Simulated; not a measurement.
All numbers were calculated with an electronic-structure code.

A structure relaxed at PBE0-D4/def2-TZVPD, charge -1, multiplicity 1:

```tsv
atom	x (Å)	y (Å)	z (Å)
F1	-0.1903	-0.1990	-1.2367
C2	0.1029	-0.4689	0.1261
F3	-1.0119	0.1539	0.7468
F4	1.0993	0.5141	0.3639
```

Give its formula and SMILES.

CF3, `F[C-](F)F`.

Point group (tolerance 0.08 Å, 0.16 Å for H)?

C3v.

Summarise the bond lengths by kind.

3 × C–F 1.420 Å.

Wall-clock times of runs on this molecule (4 atoms): PBE0-D4/def2-TZVPD relaxation, 9.5 s; PBE0-D4/def2-TZVPD vibrational analysis, 35 s. They ran on 2 threads (processor not recorded). The program was a development build.
